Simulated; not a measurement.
Trial structure: CH2Cl2, start shape: square pyramidal with the centre at the apex.

```xyz
5

C     -0.1239    -0.1239     0.4638
Cl     1.4291    -0.1239    -0.2604
Cl    -0.1239     1.4291    -0.2604
H     -1.0574    -0.1239     0.0285
H     -0.1239    -1.0574     0.0285
```
Charge 0, spin multiplicity 1.

Method: PBE-D3(BJ)/def2-TZVP, restricted.

After 24 energy evaluations the energy has fallen by 534.5 kJ/mol and it ends as separated CCl2 + H2 (closest contact Cl2···H5 3.4 Å), SMILES Cl[C]Cl.[H][H]. Against the intended bonding: No longer counted as bonds: C1–H4 (1.03 → 3.72 Å), C1–H5 (1.03 → 3.72 Å). Newly counted as bonds: H4–H5 (1.32 → 0.75 Å). The end point (Cs): not converged to a minimum (a soft mode at 39i cm⁻¹ is left).

Final geometry:
```xyz
5

C      1.0643     1.0645     0.8617
Cl     1.8843    -0.1152    -0.1100
Cl    -0.1151     1.8842    -0.1105
H     -1.6830    -1.1513    -0.3193
H     -1.1505    -1.6822    -0.3219
```

Another start of this set ends 340.2 kJ/mol lower at this level (ClCCl; C2v). The multiplicity was held at 1; other spin states were not compared, and one may lie lower. Distances between the pieces and their soft modes are only loosely converged. Bonds are judged by distance (1.2 times the sum of covalent radii, 1.32 for bridging hydrogen, 1.5 where pieces are held stiffly; atoms across a flat four-ring of two O, N, S or halogen bridges, and doubly bridged s-block atoms, are not joined).
